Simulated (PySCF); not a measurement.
Consider `c1cn[nH]n1` (C2H3N3). Numbering: `[cH:1]1[cH:2][n:3][nH:4][n:5]1`

Computed at ωB97X-D3(BJ)/def2-TZVP // PBE0-D3(BJ)/def2-SVP with PySCF (density fitting, grid level 2). Thermal corrections: PBE0-D3(BJ)/def2-SVP frequencies, unscaled, ideal gas at 298.15 K and 1 bar, quasi-RRHO entropy.

**Question.** Rank these of its sites by proton affinity, highest first.
A. C1 (aromatic carbon)
B. N3 (pyridine-type nitrogen)

**Answer.** B (838 kJ/mol), A (725 kJ/mol).

Not ranked, since the method can't order them against a listed neighbour: N4 (725 kJ/mol).

**Question.** For C1 (aromatic carbon), what are ΔE (electronic) and ΔG(298 K) of removing the proton again?

**Answer.** ΔE = 746 and ΔG = 696 kJ/mol, beside ΔH = 725 kJ/mol. The protonated species is `C1=N[NH+]=NC1`.

**Question.** Of those listed, which site of protonation is favoured in water (IEF-PCM), and by how much?

**Answer.** N3 (pyridine-type nitrogen), by 119 kJ/mol over C1 (aromatic carbon); the gas phase favours the same one.

Note: the order of C1 and N4 is undecided: the gaps lie inside the method's error (some 10 kJ/mol, one structure a species).

Time and hardware: the PySCF run behind this (8 atoms in its input) took 7.8 min on one thread of Arm Neoverse V2, with a peak memory of 0.7 GiB. The host was shared, so the time is rough.
